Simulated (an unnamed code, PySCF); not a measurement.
Species: carbon atom, C, net charge 0, triplet state.

Total electronic energies in hartree. Valence correlation only, unless marked. UHF or UKS for open shells. Spin-orbit coupling is left out. No relativistic terms. FCI takes restricted orbitals. Basis-set limits of correlation are two-point, X^-3; Hartree-Fock from the larger set (for Q and 5 zeta extrapolated as (X+1)exp(-9√X)).

```
level                         program  energy (Eh)
----------------------------  -------  -----------
HF/cc-pVQZ                    unnamed    -37.69331
HF/def2-QZVPPD                unnamed    -37.69365
RI-HF/def2-QZVPPD             unnamed    -37.69365
r2SCAN/def2-TZVPD               PySCF    -37.83302
LC-wPBE/def2-TZVPD            unnamed            …
MP2/aug-cc-pVDZ               unnamed    -37.74146
SCS-MP2/6-31G                 unnamed    -37.70216
SCS-MP2/def2-SVPD             unnamed    -37.70203
SCS-MP2/def2-TZVPP            unnamed    -37.76105
SCS-MP2/cc-pV5Z               unnamed    -37.77074
CCSD(T)/6-31G*                unnamed    -37.75274
CCSD(T)/def2-TZVPP            unnamed    -37.78103
CCSD(T)/def2-TZVPPD           unnamed    -37.78136
FCI/def2-SVP                  unnamed    -37.71568
CCSD(T)/CBS(cc-pVQZ,cc-pV5Z)  unnamed     -37.7897
```

Question: Some entries are withheld; supply them.

Answer: 
- LC-wPBE/def2-TZVPD, energy (Eh): -37.82234

The unnamed code is an electronic-structure program.
